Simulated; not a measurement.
Antifluorite Na₂Se, treated with PBE+SOC (plane waves, PAW).

Run with plane-wave cutoff 520 eV, 8×8×8 k mesh, Fermi–Dirac smearing 0.01 eV, PAW data made under PBE.

Cell (measured lattice):

```cif
data_Na8Se4
_chemical_formula_sum 'Na8 Se4'
_space_group_name_H-M_alt 'Fm-3m'
_space_group_IT_number 225
_space_group_name_Hall '-F 4 2 3'
_cell_length_a 6.82320
_cell_length_b 6.82320
_cell_length_c 6.82320
_cell_angle_alpha 90.000
_cell_angle_beta 90.000
_cell_angle_gamma 90.000
loop_
_atom_site_label
_atom_site_type_symbol
_atom_site_symmetry_multiplicity
_atom_site_Wyckoff_symbol
_atom_site_fract_x
_atom_site_fract_y
_atom_site_fract_z
_atom_site_occupancy
Na1 Na 8 c 0.25000 0.25000 0.25000 1
Se1 Se 4 a 0.00000 0.00000 0.00000 1
```
(The calculation used a cell of 3 atoms; values per cell refer to that cell.)

What does this level give for the band gap?


band gap: 1.93 eV (direct)

Note: cell and atoms aren't relaxed at this level (pressure 0.3 GPa).

The computed numbers hold no vibrational or temperature effects.
